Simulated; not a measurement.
A run for the program: R-CCSD(T)/aug-cc-pV(D+d)Z on ClFH2O (a complex), monomers drawn apart or pushed together. Files ending in .json are basis or fitting sets from the Basis Set Exchange.

Input:
```yaml
crystal:
  periodic: [false, false, false]
  atoms:
    - {symbol: O, position_ang: [-0.32912048, 0.46415497, 0.02710747]}
    - {symbol: H, position_ang: [-0.71488718, -0.33334068, -0.35451210]}
    - {symbol: H, position_ang: [0.54676287, 0.55023295, -0.36768104]}
    - {symbol: F, position_ang: [0.44759136, -0.58168752, 4.31980303]}
    - {symbol: Cl, position_ang: [0.14422715, -0.17180839, 2.72950229]}
basis:
  gaussian:
    orbitals: aug-cc-pV_D+d_Z.json
magnetization: {spin_polarized: false}
correlation: {method: ccsd_t, electrons: outside_noble_gas}
scf: {lower_state_search: off}
```

### Question
Predict the final total energy.

### Answer
-635.5353 hartree (reference determinant -634.9088, T1 diagnostic 0.014).

### Question
How many basis functions does it have, and what does it roughly cost on one machine?

### Answer
96 functions; very roughly 6 core-seconds.
